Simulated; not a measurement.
A nudged elastic band was laid between two geometries of AlH₇SSi (10 atoms, charge 0, multiplicity 1).

Theory: RKS revPBE-D4/def2-SVP.

```json
{
 "movable images": "7",
 "climbing image": "yes",
 "spring": "5.0 eV/Å²",
 "optimiser": "quadratic models (default)",
 "start path": "through a guess of the saddle point",
 "force threshold": "0.03 eV/Å",
 "iteration limit": "60",
 "end points": "relaxed"
}
```

Image 0:

```xyz
10
Properties=species:S:1:pos:R:3
Al -0.209 -1.381 -0.131
Si 1.423 0.460 -0.359
H -0.952 -1.921 -1.452
H -0.186 -2.280 1.203
H -1.888 1.192 -0.292
S -2.105 0.219 0.639
H 0.891 1.516 -1.313
H 1.592 1.189 0.962
H 2.814 0.117 -0.838
H -1.379 0.888 1.582
```

Image 8:

```xyz
10
Properties=species:S:1:pos:R:3
Al -0.955 -1.130 0.130
Si 1.443 0.902 -0.571
H -0.937 -1.738 -1.345
H 0.198 -1.391 1.212
H -0.064 0.678 -0.464
S -2.877 -0.236 0.795
H 1.629 1.998 -1.579
H 1.936 1.307 0.784
H 2.072 -0.377 -1.032
H -2.446 -0.013 2.069
```

Question: Which bonds break or form, and what moves?

Answer: Bonds broken: Al1–Si2, H5–S6. Bonds formed: Si2–H5. AlH7SSi becomes AlH3S + H4Si.

Question: Give the energies along the band, and the barrier.

Answer: The run converged. The highest image is number 4 of 0 to 8, 12.2 kcal/mol above the first end and 25.0 kcal/mol above the last; the last end lies 12.8 kcal/mol below the first. A vibrational analysis at the climbing image gives one clearly imaginary mode, 691i cm⁻¹: a first-order saddle point. The orbitals stay closed-shell, which can raise the energy where a bond breaks towards radicals; this wasn't checked here.

```csv
image,path coordinate (Å),energy (kcal/mol),Al1–Si2 (Å),H5–S6 (Å),Si2–H5 (Å)
0,0.00,0.0,2.47,1.36,3.39
1,0.58,0.2,2.47,1.37,3.25
2,1.16,1.8,2.47,1.36,2.87
3,1.74,7.2,2.50,1.40,2.43
4,2.33,12.2,2.60,1.66,1.97
5,2.96,-2.6,2.92,2.28,1.59
6,3.59,-11.1,3.22,2.79,1.52
7,4.22,-12.6,3.30,3.09,1.52
8,4.85,-12.8,3.22,3.21,1.53
```

Question: What is the geometry of the highest image?

Answer: 
```xyz
10
Properties=species:S:1:pos:R:3
Al -0.530 -1.214 -0.091
Si 1.236 0.674 -0.400
H -0.867 -1.724 -1.564
H -0.101 -2.044 1.204
H -0.676 0.641 0.073
S -2.263 0.402 0.484
H 1.047 1.660 -1.524
H 1.694 1.420 0.827
H 2.353 -0.268 -0.804
H -1.894 0.452 1.796
```

Question: What are the harmonic wavenumbers there?

Answer: 691i, 95, 176, 224, 283, 298, 353, 436, 451, 501, 604, 669, 681, 848, 879, 903, 1013, 1330, 1873, 1900, 2104, 2149, 2161, 2614 cm⁻¹.

The band took 12 iterations and roughly 4 core-minutes.

The run took 2.1 min on 2 threads of Arm Neoverse V1, on a shared host, peak memory 0.13 GiB.
